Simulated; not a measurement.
in.yaml

```yaml
crystal:
  periodic: [false, false, false]
  atoms:
    - {symbol: Ti, position_ang: [0.000300, 0.002749, 0.444890]}
    - {symbol: C, position_ang: [-0.000533, -0.013393, -1.427325]}
    - {symbol: H, position_ang: [0.047431, -0.866566, -2.074734]}
    - {symbol: H, position_ang: [-0.055346, 0.895586, -2.044932]}
basis:
  gaussian: {orbitals: def2-SVP}
total_charge: 1
magnetization: {spin_polarized: false, initial_magnetization: 1}
correlation: {method: sc_nevpt2, electrons: outside_noble_gas, active_space: {window: {electrons: 9, orbitals: 9}}}
```

```sh
$ dft run in.yaml --threads 1 --pin off --events-out ev --progress --plain --max-ram 2393MiB
```

Output:

```
600 factors; integrals over basis functions are off by at most 1.6e-3 eV
mean field evaluation 1: about -24113.3115 eV, gradient 7.2e1 eV
mean field evaluation 2: about -24113.3692 eV, gradient 7.2e1 eV
mean field evaluation 4: about -24131.8982 eV, gradient 2.3e1 eV
mean field evaluation 8: about -24134.3671 eV, gradient 2.1e0 eV
mean field evaluation 16: about -24135.1781 eV, gradient 1.1e0 eV
mean field evaluation 32: about -24131.4229 eV, gradient 1.8e1 eV
mean field evaluation 64: about -24135.1936 eV, gradient 9.0e-2 eV
mean field evaluation 96: about -24134.6939 eV, gradient 3.6e-3 eV
mean field evaluation 128: about -24130.6002 eV, gradient 2.0e1 eV
mean field evaluation 160: about -24131.0043 eV, gradient 1.8e0 eV
mean field evaluation 192: about -24134.6771 eV, gradient 3.7e0 eV
mean field evaluation 224: about -24135.1947 eV, gradient 6.2e-2 eV
mean field evaluation 256: about -24135.1948 eV, gradient 1.9e-5 eV
mean field -24135.19477194 eV, -886.9520484463 hartree, gradient 2.5e-6 eV, S^2 0.750000; 13 other end points of the search recorded, 0 dependent functions left out
reference -24135.19477194 eV, -886.9520484463 hartree; 15, 14 occupied and 40, 41 virtual orbitals, 600 factors
state -24138.95754689 eV, -887.0903278752 hartree
state -24138.95754689 eV, -887.0903278752 hartree; corrected -24141.47986257 eV, -887.1830212667 hartree
Total energy: -24141.47986257 eV, -887.1830212667 hartree
```

Ran on 1 thread of Arm Neoverse V1, shared host: 15 s wall, 0.12 GiB peak host memory.
